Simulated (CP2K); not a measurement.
# C3H5FO2 (SMILES CC1OC(F)O1): a chain of runs

Aim: a structure relaxation (GFN2-xTB), then vibrational wavenumbers, then a saddle-point search of C3H5FO2. 

The results are computed with CP2K 2026.2.

5 further runs of the same task are left out: 1 that didn't finish, 4 set aside as unsound or not needed.

## (1) Starting point

The species is C3H5FO2 (11 atoms), meant as a singlet with charge 0. SMILES: `CC1OC(F)O1`. All atoms were displaced at random from a relaxed shape. The run starts from this shape.

Bond lengths: C1–C2 1.593 Å, C2–O3 1.505 Å, O3–C4 1.395 Å, C4–F5 1.330 Å, C2–O6 1.456 Å, C4–O6 1.488 Å, C1–H7 1.115 Å, C1–H8 1.089 Å, C1–H9 1.153 Å, C2–H10 1.036 Å, C4–H11 1.072 Å. Some angles: C1–C2–O3 110.0°, C1–C2–O6 111.2°, O3–C2–O6 87.0°, C2–O3–C4 88.1°, O3–C4–F5 118.0°, O3–C4–O6 89.9°, F5–C4–O6 109.4°, C2–O6–C4 86.6°, C1–C2–H10 114.4°, O3–C2–H10 118.4°.

## (2) A geometry optimisation at GFN2-xTB (run 1)

The input, calc.inp:

```
&GLOBAL
   PROJECT_NAME calc
   RUN_TYPE GEO_OPT
   PRINT_LEVEL LOW
&END
&FORCE_EVAL
   METHOD QUICKSTEP
   &DFT
      &QS
         METHOD XTB
         EPS_DEFAULT 1.0E-10
         &XTB
            GFN_TYPE TBLITE
            &TBLITE
               METHOD GFN2
            &END
            CHECK_ATOMIC_CHARGES F
         &END
      &END
      &POISSON
         PERIODIC NONE
         POISSON_SOLVER ANALYTIC
      &END
      &SCF
         SCF_GUESS ATOMIC
         EPS_SCF 1.0E-07
         MAX_SCF 150
         ADDED_MOS 8
         &DIAGONALIZATION
            ALGORITHM STANDARD
         &END
         &MIXING
            METHOD DIRECT_P_MIXING
            ALPHA 0.4
         &END
         &SMEAR ON
            METHOD FERMI_DIRAC
            ELECTRONIC_TEMPERATURE [K] 300
         &END
      &END
      ! extra output
      &PRINT
         &MOMENTS
            PERIODIC F
            REFERENCE COM
            MAX_MOMENT 1
         &END
         &MULLIKEN OFF
         &END
         &HIRSHFELD OFF
         &END
      &END
   &END
   &SUBSYS
      &CELL
         ABC 12.7 11.8 14.8
         PERIODIC NONE
      &END
      &COORD
         C      0.179701    -0.306055     1.571373
         C      0.446871     0.262920     0.107476
         O      0.261589    -0.829901    -0.911219
         C     -0.496152     0.065304    -1.667003
         F      0.135571     0.811857    -2.569013
         O     -0.752715     0.876022    -0.445435
         H      1.034981    -0.930627     1.920727
         H     -0.729104    -0.905600     1.593197
         H      0.010384     0.591754     2.274652
         H      1.281967     0.871483     0.030381
         H     -1.399788    -0.417041    -1.981485
      &END
      &TOPOLOGY
         &CENTER_COORDINATES
         &END
      &END
   &END
&END
&MOTION
   &GEO_OPT
      OPTIMIZER LBFGS
      MAX_ITER 100
      MAX_FORCE 1.0E-04
      RMS_FORCE 6.7E-05
   &END
   ! extra output
   &PRINT
      &TRAJECTORY
         &EACH
            GEO_OPT 1
         &END
      &END
      &FORCES ON
         &EACH
            GEO_OPT 1
         &END
      &END
      &RESTART OFF
      &END
      &RESTART_HISTORY OFF
      &END
   &END
&END
```

Started as:

```sh
OMP_NUM_THREADS=1 cp2k.psmp calc.inp > calc.out
```

Standard output:

```text
CP2K| version string:                                       CP2K version 2026.2
[...]
 GLOBAL| Method name                                                        CP2K
[...]
 GLOBAL| Run type                                                        GEO_OPT
[...]
                             - Atoms:                                         11
[...]
                             - Spherical basis functions:                     29
[...]
 Number of electrons:                                                         36
[...]
  *** SCF run converged in    15 steps ***
[...]
 ENERGY| Total FORCE_EVAL ( QS ) energy [hartree]            -21.794843743308537
[...]
 OPT| Step number                                                              1
[...]
 OPT| Total energy [hartree]                                      -21.8157076308
[...]
 OPT| Step number                                                             32
[...]
 OPT| Total energy [hartree]                                      -21.8240952358
[...]
 OPT| Step number                                                             33
[...]
 OPT| Total energy [hartree]                                      -21.8240953073
[...]
 ***                    GEOMETRY OPTIMIZATION COMPLETED                      ***
[...]
  *** SCF run converged in     1 steps ***
[...]
  Fermi energy:                                                -0.11639098949244
[...]
 TB_DIPOLE| Moment [Debye]         -0.13502637      -0.83520064       2.87560493
 TB_DIPOLE| Derivative [a.u.]       0.00000000       0.00000000       0.00000000
 ENERGY| Total FORCE_EVAL ( QS ) energy [hartree]            -21.824095307282178
[...]
```

Run time: 1.3 s. Hardware: 1 thread of Arm Neoverse V1, shared host.

Step by step:

```csv
step,energy from the first frame kept (eV),largest force (eV/Å)
1,0.0000,1.5518
3,-0.1849,0.5200
5,-0.2006,0.1839
7,-0.2081,0.1528
9,-0.2114,0.0767
11,-0.2131,0.0934
13,-0.2188,0.1750
15,-0.2230,0.1411
17,-0.2248,0.0996
19,-0.2266,0.2070
21,-0.2275,0.0360
23,-0.2280,0.0412
25,-0.2281,0.0135
27,-0.2282,0.0480
29,-0.2282,0.0089
31,-0.2282,0.0134
33,-0.2282,0.0031
34,-0.2282,0.0031
```

After the run. Bond lengths: C1–C2 1.507 Å, C2–O3 1.431 Å, O3–C4 1.380 Å, C4–F5 1.364 Å, C2–O6 1.431 Å, C4–O6 1.380 Å, C1–H7 1.086 Å, C1–H8 1.087 Å, C1–H9 1.086 Å, C2–H10 1.099 Å, C4–H11 1.099 Å. Some angles: C1–C2–O3 114.7°, C1–C2–O6 114.7°, O3–C2–O6 90.6°, C2–O3–C4 86.9°, O3–C4–F5 111.6°, O3–C4–O6 95.0°, F5–C4–O6 111.6°, C2–O6–C4 86.9°, C1–C2–H10 112.2°, O3–C2–H10 111.5°.

## (3) Vibrational wavenumbers at GFN2-xTB (run 2)

The input, job.inp:

```
&global
    project_name job
    run_type VIBRATIONAL_ANALYSIS
    print_level LOW
&end global
&vibrational_analysis
    dx 0.01
    intensities T
    nproc_rep 1
    &print
        &program_run_info ON
        &end program_run_info
    &end print
&end vibrational_analysis
&force_eval
    method QS
    &dft
        &qs
            method XTB
            eps_default 1.0E-10
            &xtb
                gfn_type TBLITE
                &tblite
                    method GFN2
                &end tblite
                check_atomic_charges F
            &end xtb
        &end qs
        &poisson
            periodic NONE
            poisson_solver ANALYTIC
        &end poisson
        &scf
            scf_guess ATOMIC
            eps_scf 1.0E-08
            max_scf 150
            added_mos 8
            &diagonalization
                algorithm STANDARD
            &end diagonalization
            &mixing
                method DIRECT_P_MIXING
                alpha 0.4
            &end mixing
            &smear ON
                method FERMI_DIRAC
                electronic_temperature [K] 300
            &end smear
        &end scf
        &print
            &moments
                periodic F
                reference COM
                max_moment 1
            &end moments
            &mulliken OFF
            &end mulliken
            &hirshfeld OFF
            &end hirshfeld
        &end print
    &end dft
    &subsys
        &cell
            abc 12.8 11.9 14.8
            periodic NONE
        &end cell
        &coord
            C      6.540473     5.629167     9.058760
            C      6.852177     6.189564     7.694642
            O      6.863059     5.223159     6.639107
            C      5.900869     5.996046     6.021280
            F      6.390969     6.610183     4.906214
            O      5.766266     6.882189     7.070743
            H      7.369345     5.007737     9.384622
            H      5.634214     5.031235     9.015267
            H      6.398475     6.450733     9.754559
            H      7.768648     6.795984     7.693919
            H      4.986824     5.474448     5.703523
        &end coord
        &topology
            &center_coordinates
            &end center_coordinates
        &end topology
    &end subsys
&end force_eval
```

Started as:

```sh
OMP_NUM_THREADS=1 cp2k.psmp -i job.inp -o job.out
```

Standard output:

```text
CP2K| version string:                                       CP2K version 2026.2
[...]
 GLOBAL| Method name                                                        CP2K
[...]
 GLOBAL| Run type                                           VIBRATIONAL_ANALYSIS
[...]
                             - Atoms:                                         11
[...]
                             - Spherical basis functions:                     29
[...]
  Dipole moment [Debye]
    X=   -0.00173518 Y=   -0.00021684 Z=   -0.00546544     Total=     0.00573837
 VIB|
[...]
 VIB|Frequency (cm^-1)  1.0146120865E+02    1.6256082482E+02    2.7137793775E+02
 VIB|IR int (KM/Mole)   1.3382722870E+00    4.6065014050E-01    2.3122945097E-01
[...]
 VIB|Frequency (cm^-1)  1.4609728196E+03    2.8834089495E+03    2.9056354376E+03
 VIB|IR int (KM/Mole)   1.4749208064E-01    3.4425043937E+01    4.8377363929E+01
[...]
 VIB|Frequency (cm^-1)  3.0522814992E+03    3.0565773289E+03    3.0592608082E+03
 VIB|IR int (KM/Mole)   2.5868386830E+00    8.1853403624E+00    5.6586602459E+00
[...]
```

Run time: 2.4 s. Hardware: 1 thread of Arm Neoverse V1, shared host.

## (4) A transition-state search at GFN2-xTB (run 3)

The input, qs.inp:

```
&GLOBAL
  PROJECT qs
  RUN_TYPE GEO_OPT
  PRINT_LEVEL LOW
&END
&FORCE_EVAL
  METHOD QUICKSTEP
  &DFT
    &QS
      METHOD XTB
      EPS_DEFAULT 1.0E-10
      &XTB
        GFN_TYPE TBLITE
        &TBLITE
          METHOD GFN2
        &END
        CHECK_ATOMIC_CHARGES F
      &END
    &END
    &POISSON
      PERIODIC NONE
      POISSON_SOLVER ANALYTIC
    &END
    &SCF
      SCF_GUESS ATOMIC
      EPS_SCF 1.0E-08
      MAX_SCF 150
      ADDED_MOS 8
      &DIAGONALIZATION
        ALGORITHM STANDARD
      &END
      &MIXING
        METHOD DIRECT_P_MIXING
        ALPHA 0.4
      &END
      &SMEAR ON
        METHOD FERMI_DIRAC
        ELECTRONIC_TEMPERATURE [K] 300
      &END
    &END
    &PRINT
      &MOMENTS
        PERIODIC F
        REFERENCE COM
        MAX_MOMENT 1
      &END
      &MULLIKEN OFF
      &END
      &HIRSHFELD OFF
      &END
    &END
  &END
  &SUBSYS
    &CELL
      ABC 12.7 11.7 14.8
      PERIODIC NONE
    &END
    &COORD
      C      6.653471     5.698902     9.078416
      C      6.816766     6.177304     7.651094
      O      6.764662     5.160530     6.637837
      C      5.871589     5.986474     5.983687
      F      6.503616     6.670822     4.959806
      O      5.669864     6.816688     7.068856
      H      7.532896     5.122896     9.362400
      H      5.759351     5.073539     9.165984
      H      6.559915     6.564251     9.732452
      H      7.719353     6.806592     7.527008
      H      4.979238     5.512939     5.536672
    &END
    &TOPOLOGY
      &CENTER_COORDINATES
      &END
    &END
  &END
&END
&MOTION
  &GEO_OPT
    TYPE TRANSITION_STATE
    OPTIMIZER CG
    MAX_ITER 60
    MAX_FORCE 6.0E-4
    RMS_FORCE 4.0E-4
    &CG
      &LINE_SEARCH
        TYPE 2PNT
        &2PNT
          MAX_ALLOWED_STEP 0.15
          LINMIN_GRAD_ONLY T
        &END
      &END
    &END
    &TRANSITION_STATE
      METHOD DIMER
      &DIMER
        DR [angstrom] 0.01
        INTERPOLATE_GRADIENT T
        ANGLE_TOLERANCE [deg] 5.0
        &ROT_OPT
          OPTIMIZER CG
          MAX_ITER 10
          &CG
            &LINE_SEARCH
              TYPE 2PNT
              &2PNT
                MAX_ALLOWED_STEP 0.15
              &END
            &END
          &END
        &END
        &DIMER_VECTOR
            0.22600   0.13947   0.03931
           -0.07082  -0.02452  -0.08710
           -0.19679  -0.12526  -0.00254
           -0.05856  -0.01914  -0.07519
            0.22529   0.12128   0.10718
           -0.19280  -0.13100  -0.00377
            0.32710   0.23032  -0.04444
            0.25027   0.08461   0.30144
            0.32288   0.22704  -0.04422
           -0.09859   0.02122  -0.33382
           -0.01517   0.07698  -0.33370
        &END
      &END
    &END
  &END
  &PRINT
    &TRAJECTORY
      &EACH
        GEO_OPT 1
      &END
    &END
    &FORCES ON
      &EACH
        GEO_OPT 1
      &END
    &END
    &RESTART OFF
    &END
    &RESTART_HISTORY OFF
    &END
  &END
&END
```

Started as:

```sh
OMP_NUM_THREADS=1 cp2k.psmp -i qs.inp > qs.out 2>&1
```

Standard output:

```text
CP2K| version string:                                       CP2K version 2026.2
 CP2K| Input file name                                                    qs.inp

[... 161 lines left out ...]
  *** SCF run converged in    10 steps ***
[... 313 lines left out ...]
  Step     Update method      Time    Convergence         Total energy    Change
[... 318 lines left out ...]
  Step     Update method      Time    Convergence         Total energy    Change
[... 318 lines left out ...]
  Step     Update method      Time    Convergence         Total energy    Change
[... 339 lines left out ...]
  Electrostatic energy:                                         0.04857212987734
[... 334 lines left out ...]
  Electrostatic energy:                                         0.05002620548733
[... 332 lines left out ...]
  Electrostatic energy:                                         0.04985518812647
[... 321 lines left out ...]
  Electrostatic energy:                                         0.04963270618060
[... 311 lines left out ...]
 write_final_structure: Done!
[... 1 line left out ...]
 MEMORY| Estimated peak process memory [MiB]                                 141

 -------------------------------------------------------------------------------
 -                                                                             -
 -                                T I M I N G                                  -
 -                                                                             -
 -------------------------------------------------------------------------------
 SUBROUTINE                       CALLS  ASD         SELF TIME        TOTAL TIME
                                MAXIMUM       AVERAGE  MAXIMUM  AVERAGE  MAXIMUM
 CP2K                                 1  1.0    0.002    0.002    7.125    7.125
 cp_geo_opt                           1  2.0    0.000    0.000    7.119    7.119
 geoopt_cg                           61  7.9    0.003    0.003    7.119    7.119
[... 7 lines of this table left out ...]
 scf_env_do_scf                     300 13.2    0.007    0.007    4.420    4.420
 scf_env_do_scf_inner_loop         2337 15.2    0.535    0.535    4.403    4.403
 cp_rot_opt                          60  7.0    0.001    0.001    3.550    3.550
 tslmin_2pnt                         60  6.0    0.001    0.001    2.848    2.848
 qs_scf_new_mos                    2337 16.2    0.017    0.017    2.697    2.697
 -------------------------------------------------------------------------------

 -------------------------------------------------------------------------------
```

It took 7.5 s on 1 thread of Arm Neoverse V1, shared host.

No converged result was reached.

## (5) What came out

| quantity | value |
| --- | --- |
| run 1, GFN2-xTB: total energy at the end | -21.82410 Eh |
| run 1, GFN2-xTB: dipole moment (from atomic charges alone) | 3.00 D |
| run 2, GFN2-xTB: lowest harmonic wavenumber | 101 cm⁻¹ |
| run 2, GFN2-xTB: highest harmonic wavenumber | 3059 cm⁻¹ |
| run 2, GFN2-xTB: zero-point energy | 212.3 kJ/mol |
| run 3, GFN2-xTB | no result (not converged) |

What this shows: The dipole (run 1, GFN2-xTB) comes from point charges on the atoms alone, without atomic dipoles, so it is partial. The optimisation (run 1, GFN2-xTB) took 33 steps and changed the energy by -0.796 eV. All 27 modes (run 2, GFN2-xTB) are real, so the shape is a minimum at this level. 
